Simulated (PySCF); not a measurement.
Donors bound to Ga(H)3. Isolated molecules, 0 K electronic values unless said otherwise. One relaxed conformer stands for each flexible species; it need not be the lowest. Strings in code marks are SMILES.

The numbers are results of ωB97X-D3(BJ)/def2-TZVP // PBE0-D3(BJ)/def2-SVP (PySCF 2.14.0), not measurements. Excitations are Tamm–Dancoff values on a coarser integration grid. The basis has no diffuse functions, so Rydberg states are missing or too high.

| species | S1–T1 gap (TDA) (eV) | S1 excitation (TDA) (eV) | S1 oscillator strength |
|---|---|---|---|
| free base NH3 (`N`) | – | – | – |
| free base O(CH3)2 | 0.29 | 7.84 | 0.057 |
| adduct with CO ([Ga(H)3(CO)]) | – | 6.19 | 0.000 |
| adduct with CH3CN ([Ga(H)3(CH3CN)]) | – | 7.12 | 0.000 |
